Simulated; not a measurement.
in.yaml

```yaml
crystal:
  periodic: [false, false, false]
  atoms:
    - {symbol: B, position_ang: [0.000000, -0.004006, 0.911110]}
    - {symbol: N, position_ang: [0.000000, -0.201375, -0.540592]}
    - {symbol: H, position_ang: [0.000000, 2.841340, -2.260160]}
basis:
  gaussian: {orbitals: "6-31++G**"}
magnetization: {spin_polarized: false, initial_magnetization: 3}
correlation: {method: mp2, electrons: outside_noble_gas}
output: {forces: true}
```

```sh
$ dft run in.yaml --threads 1 --pin off --events-out ev --progress --plain --max-ram 2393MiB
```

Log:

```
393 factors; integrals over basis functions are off by at most 1.3e-3 eV
mean field evaluation 1: about -2160.1897 eV, gradient 1.9e1 eV
mean field evaluation 2: about -2160.1914 eV, gradient 1.9e1 eV
mean field evaluation 4: about -2161.9046 eV, gradient 4.3e0 eV
mean field evaluation 8: about -2162.2316 eV, gradient 4.8e-1 eV
mean field evaluation 16: about -2162.2362 eV, gradient 1.9e-6 eV
mean field evaluation 32: about -2162.2362 eV, gradient 9.4e-4 eV
mean field evaluation 64: about -2162.2349 eV, gradient 2.6e-6 eV
mean field evaluation 96: about -2159.6372 eV, gradient 5.7e0 eV
mean field evaluation 128: about -2162.2360 eV, gradient 1.5e-1 eV
mean field -2162.45878435 eV, -79.4688945575 hartree, gradient 9.9e-7 eV, S^2 3.750000; 10 other end points of the search recorded, 0 dependent functions left out
mean field evaluation 160: about -2162.3548 eV, gradient 3.2e-2 eV
mean field evaluation 192: about -2162.3936 eV, gradient 4.7e-1 eV
mean field evaluation 224: about -2162.6024 eV, gradient 3.9e-1 eV
mean field evaluation 256: about -2162.4000 eV, gradient 3.4e-1 eV
mean field evaluation 288: about -2162.5459 eV, gradient 1.2e0 eV
mean field evaluation 320: about -2162.4067 eV, gradient 8.6e-3 eV
mean field evaluation 352: about -2162.3417 eV, gradient 2.8e-1 eV
2 core orbitals not correlated: weight in the atoms' cores, before any rotation towards them, 1.000 or more for the frozen orbitals, at most 0.000 for the correlated occupied ones
reference -2162.45878435 eV, -79.4688945575 hartree; 6, 3 occupied and 36, 39 virtual orbitals, 393 factors
second order -4.15410576 eV of doubles, -0.09100784 eV of singles
the calculation of the forces begins
Total energy: -2166.70389795 eV, -79.6248996052 hartree
Atom 0 at     0.000000    -0.004006     0.911110 Å, force    -0.000000     0.045955     0.357791 eV/Å
Atom 1 at     0.000000    -0.201375    -0.540592 Å, force     0.000000    -0.059118    -0.349069 eV/Å
Atom 2 at     0.000000     2.841340    -2.260160 Å, force    -0.000000     0.013162    -0.008722 eV/Å
Dipole moment:     0.000000    -0.020673    -0.143925 e Å
```

Forces (eV/Å):
```
B    0.000  0.046  0.358
N    0.000 -0.059 -0.349
H    0.000  0.013 -0.009
```

Ran on 1 thread of Arm Neoverse V1, shared host: 2.1 s wall, 0.21 GiB peak host memory.
